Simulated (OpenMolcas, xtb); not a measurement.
## C2H3F2 (SMILES [CH2]C(F)F): the vertical energy of the quartet above the doublet, rung by rung

C2H3F2 has 7 atoms, charge 0, and is taken as a doublet. SMILES: `[CH2]C(F)F`. Geometry: relaxed at PBE0-D4/def2-TZVP. This is one conformer, not always the lowest.

Quantity: the vertical energy of the quartet above the doublet, in eV. The values are calculated.

```json
{"level": "GFN0-xTB", "kind": "semi-empirical", "program": "xtb", "value (eV)": "7.87"}
{"level": "UHF/def2-SVPD", "kind": "Hartree–Fock", "program": "OpenMolcas", "value (eV)": "10.36", "CPU time (all runs)": "38 s"}
{"level": "USVWN5/def2-SVPD", "kind": "LDA", "program": "OpenMolcas", "value (eV)": "8.86", "CPU time (all runs)": "3.1 min"}
{"level": "U-revPBE/def2-SVPD", "kind": "GGA", "program": "OpenMolcas", "value (eV)": "8.86", "CPU time (all runs)": "3 min"}
{"level": "UBLYP/def2-SVPD", "kind": "GGA", "program": "OpenMolcas", "value (eV)": "8.87", "CPU time (all runs)": "3.2 min"}
{"level": "UTPSS/def2-SVPD", "kind": "meta-GGA", "program": "OpenMolcas", "value (eV)": "9.07", "CPU time (all runs)": "4.9 min"}
{"level": "UB3LYP/def2-SVPD", "kind": "global hybrid", "program": "OpenMolcas", "value (eV)": "9.45", "CPU time (all runs)": "3.1 min"}
```

The values span 7.87 to 10.36 eV. The xTB rows lack spin polarisation, so open shells miss the exchange term that lowers them. Times are those of the runs behind each value, whatever else they computed, on shared processors of several kinds: orders of magnitude only.

Hardware used for the timed run behind this: one thread of Arm Neoverse V2. The host was shared with other jobs.
